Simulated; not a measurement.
Job for the program: U-CCSD(T)/cc-pVTZ on CH3 (SMILES [CH3]), 2S+1 = 2, a point of a bond scan (R = 2.913 Å).

Input:
```yaml
crystal:
  periodic: [false, false, false]
  atoms:
    - {symbol: C, position_ang: [-0.00000000, -0.00000000, -0.00000000]}
    - {symbol: H, position_ang: [2.88668294, -0.39308622, -0.00625952]}
    - {symbol: H, position_ang: [-0.66064567, -0.85310733, 0.00453146]}
    - {symbol: H, position_ang: [-0.40849616, 0.99869481, -0.00221313]}
basis:
  gaussian:
    orbitals: cc-pVTZ
magnetization: {spin_polarized: true, initial_magnetization: 1}
correlation: {method: ccsd_t, electrons: outside_noble_gas}
scf: {omitted_lower_state_checks: [cluster_reference]}
```

Program output:

```
WARN dft: RAYON_NUM_THREADS=1 ignored (pool sized by the plan → 1); use --threads N
Functional definition: HF
these checks for a lower state are left out or cut short: cluster_reference
integrals: 0.07 GiB planned
390 factors; integrals over basis functions are off by at most 1.5e-3 eV
mean field: 0.10 GiB planned
mean field evaluation 1: about -1066.0709 eV, gradient 1.6e1 eV
mean field evaluation 2: about -1066.0703 eV, gradient 1.6e1 eV
mean field evaluation 4: about -1069.7234 eV, gradient 5.3e0 eV
mean field evaluation 8: about -1069.2136 eV, gradient 6.1e-1 eV
mean field evaluation 16: about -1073.1085 eV, gradient 2.9e-6 eV
mean field evaluation 32: about -1072.0328 eV, gradient 4.9e-3 eV
mean field evaluation 64: about -1069.2079 eV, gradient 5.3e-2 eV
mean field -1073.10854805 eV, -39.4360117619 hartree, gradient 3.0e-6 eV, S^2 1.741935; 7 other end points of the search recorded, 0 dependent functions left out
1 core orbitals not correlated
reference -1073.10854805 eV, -39.4360117619 hartree; 4, 3 occupied and 67, 68 virtual orbitals, 390 factors
second order -3.21747288 eV of doubles, -0.00000000 eV of singles
coupled cluster: 0.20 GiB planned
cycle   1  -3.59542901 eV  change   -3.8e-1 eV  update   3.9e-2
cycle   2  -3.72396930 eV  change   -1.3e-1 eV  update   1.6e-2
cycle   3  -3.73612716 eV  change   -1.2e-2 eV  update   6.1e-3
cycle   4  -3.73646427 eV  change   -3.4e-4 eV  update   2.9e-3
cycle   5  -3.73721829 eV  change   -7.5e-4 eV  update   2.2e-3
cycle   6  -3.73813408 eV  change   -9.2e-4 eV  update   1.9e-3
cycle   7  -3.73950261 eV  change   -1.4e-3 eV  update   1.5e-3
cycle   8  -3.74007152 eV  change   -5.7e-4 eV  update   9.8e-4
cycle   9  -3.74037219 eV  change   -3.0e-4 eV  update   7.3e-4
cycle  10  -3.74067743 eV  change   -3.1e-4 eV  update   6.0e-4
cycle  11  -3.74090800 eV  change   -2.3e-4 eV  update   4.5e-4
cycle  12  -3.74108712 eV  change   -1.8e-4 eV  update   2.5e-4
cycle  13  -3.74108698 eV  change    1.4e-7 eV  update   7.7e-5
cycle  14  -3.74109634 eV  change   -9.4e-6 eV  update   2.4e-5
cycle  15  -3.74110166 eV  change   -5.3e-6 eV  update   9.7e-6
cycle  16  -3.74110318 eV  change   -1.5e-6 eV  update   3.7e-6
coupled cluster: 0.20 GiB planned
perturbative correction -0.09694195 eV, -0.0035625510 hartree
Total energy: -1076.94659318 eV, -39.5770573189 hartree
Checks for a lower state left out: cluster_reference
```

The calculation finished and met its thresholds. Its determinant has ⟨S²⟩ = 1.74, a mixture of spin states.

Cost: roughly 1.8 core-seconds.
